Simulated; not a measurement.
Consider the substitution at a C–C bond: `C=C(C=N)OC` + `CNC=O` → `CN(C=N)C=O` + `C=COC`.

Program: an electronic-structure code. Geometries: PBE0-D4/def2-TZVP. ΔE: electronic, gas phase. CBS: MP2 limit from def2 TZ/QZ plus the TZ coupled-cluster correction, frozen cores. DFT in def2-TZVPP. One conformer a species, not always the lowest.

`C=C(C=N)OC`:

```xyz
13

C    -0.496    0.636   -1.659
C    -0.064   -0.110   -0.647
C     1.305   -0.649   -0.598
N     1.749   -1.469    0.258
O    -0.886   -0.474    0.382
C    -0.815    0.390    1.506
H    -1.514    1.002   -1.695
H     0.169    0.875   -2.480
H     1.974   -0.303   -1.389
H     1.001   -1.713    0.913
H    -1.443   -0.051    2.280
H    -1.193    1.385    1.252
H     0.211    0.481    1.878
```

`CNC=O`:

Cartesian coordinates in Å:
```
C -0.223 -0.775 0.771
N -0.438 0.183 -0.283
C 0.562 0.904 -0.836
O 1.728 0.839 -0.524
H -0.788 -0.511 1.668
H -0.507 -1.783 0.457
H 0.840 -0.768 1.009
H -1.368 0.329 -0.635
H 0.194 1.582 -1.628
```

`CN(C=N)C=O`:

```xyz
12

C    -0.873    0.621    0.682
N     0.239    0.116   -0.088
C     0.242   -1.193   -0.544
N    -0.642   -2.079   -0.379
C     1.304    0.937   -0.371
O     1.400    2.084   -0.023
H    -1.798    0.566    0.102
H    -0.661    1.660    0.926
H    -0.994    0.048    1.605
H     1.141   -1.439   -1.110
H    -1.436   -1.742    0.163
H     2.078    0.421   -0.964
```

`C=COC`:

```xyz
10

C     0.419   -0.174    1.373
C    -0.758   -0.214    0.755
O    -1.014   -0.031   -0.552
C     0.097    0.236   -1.375
H     1.354    0.020    0.867
H     0.450   -0.344    2.440
H    -1.679   -0.411    1.292
H    -0.287    0.355   -2.386
H     0.605    1.155   -1.064
H     0.813   -0.592   -1.349
```

(1) Is it downhill or uphill in electronic energy at CCSD(T)/CBS, and by how much? (An estimate is asked.)

(2) What do these levels give: PBE-D4, r2SCAN-D4, PBE0-D4, ωB97X-V, r2SCAN, PBE0, HF/def2-TZVPP, MP2/def2-TZVPP, SCS-MP2/def2-TZVPP, MP2/def2-QZVPP, SCS-MP2/def2-QZVPP, CCSD/CBS(def2)? (Best estimate.)

Largest T1 diagnostic among the species: 0.015.

## Answers

(1) The calculation gave: Downhill: ΔE = -14.5 kJ/mol.

(2) The program gave: PBE-D4 -22.1, r2SCAN-D4 -21.9, PBE0-D4 -19.8, ωB97X-V -18.5, r2SCAN -22.0, PBE0 -19.9, HF/def2-TZVPP -10.3, MP2/def2-TZVPP -19.1, SCS-MP2/def2-TZVPP -16.0, MP2/def2-QZVPP -18.4, SCS-MP2/def2-QZVPP -15.4, CCSD/CBS(def2) -13.0 kJ/mol.

In def2-TZVPP, CCSD(T) changes the Hartree–Fock value by −5.5 kJ/mol (the triples alone add −1.5 kJ/mol) and MP2 changes it by −8.8 kJ/mol.

Wall-clock times of runs on species here (9 to 13 atoms): PBE-D4/def2-TZVPP single point (4 runs), 2.4 to 3.2 s each; PBE0-D4/def2-TZVPP single point (4 runs), 2.5 to 3.3 s each; wB97X-V/def2-TZVPP single point (4 runs), 7 to 9.5 s each; PBE0-D4/def2-TZVP relaxation (4 runs), 16 to 50 s each; PBE0-D4/def2-TZVP vibrational analysis (3 runs), 94 s to 3.8 min each; CCSD(T)/def2-TZVPP single point (4 runs), 67 s to 6.1 min each. They ran on 2 to 4 threads of AMD EPYC 7R43 or Arm Neoverse V1 (where recorded). Some hosts were shared, so the times are rough. The program was a development build.
